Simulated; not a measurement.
The input, for the program:

```yaml
crystal:
  periodic: [false, false, false]
  atoms:
    - {symbol: C, position_ang: [0.000000, -1.201572, 0.000000]}
    - {symbol: Ge, position_ang: [0.000000, 0.115210, 1.315666]}
    - {symbol: Ge, position_ang: [0.000000, 0.115210, -1.315666]}
    - {symbol: H, position_ang: [0.000000, -2.287859, 0.000000]}
basis:
  gaussian: {orbitals: cc-pVDZ}
total_charge: 1
magnetization: {spin_polarized: false}
hamiltonian: {xc: hf}
scf: {lower_state_search: off}
nroots: 3
output: {forces: true, orbitals: {seedname: orbitals}}
```

```sh
$ dft run in.yaml --threads 1 --pin off --events-out ev --progress --plain --max-ram 2393MiB
```

(1) What does the program do with this input?

Results:

(1) Refused. The input was made wrong on purpose (unknown input key), so the run isn't a sound calculation of what was asked.
```
Error: YAML parse error: error: line 14 column 1: unknown field `nroots`, expected one of crystal, accuracy, basis, kpoints, hamiltonian, magnetization, projection, total_charge, correlation, batch, efield, external_charges, scf, relax, neb, saddle, md, ramp, phonons, dielectric, real_time, elastic, magnetic_configurations, gw, evaluate, workflow, output, checkpoint, execution
  --> <input>:14:1
   |
12 | hamiltonian: {xc: hf}
13 | scf: {lower_state_search: off}
14 | nroots: 3
   | ^ unknown field `nroots`, expected one of crystal, accuracy, basis, kpoints, hamiltonian, magnetization, projection, total_charge, correlation, batch, efield, external_charges, scf, relax, neb, saddle, md, ramp, phonons, dielectric, real_time, elastic, magnetic_configurations, gw, evaluate, workflow, output, checkpoint, execution
15 | output: {forces: true, orbitals: {seedname: orbitals}}
   |
```

Cost: the run behind this (4 atoms in its input) lasted 0.03 s of wall time on one thread of Intel Xeon at 2.8 GHz. The host was shared with other jobs. The program was a development build.
